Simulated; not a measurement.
System: cubic perovskite KNbO₃ (cubic high-temperature phase). Method: RPBE (plane waves, PAW).

Numerical settings: plane-wave cutoff 520 eV, 8×8×8 k mesh, Fermi–Dirac smearing 0.01 eV, no spin polarisation, scalar-relativistic PAW data made under PBE.

Computed at the level's own relaxed cell.

Q: Give the computed volume per atom, pressure derivative B′ of the bulk modulus, smallest direct gap on the k points sampled and lattice constant a.

A: 
- volume per atom: 13.37 Å³/atom
- pressure derivative B′ of the bulk modulus: 4.5
- smallest direct gap on the k points sampled: 2.16 eV
- lattice constant a: 4.058 Å

Note: the relaxation could not lower the start's symmetry, so the cell can be a saddle point above a distorted one.

Spin–orbit coupling is not included.

Computed values are for the static lattice.

Cost on a shared machine: roughly 50 core-seconds.

The program is an electronic-structure code.
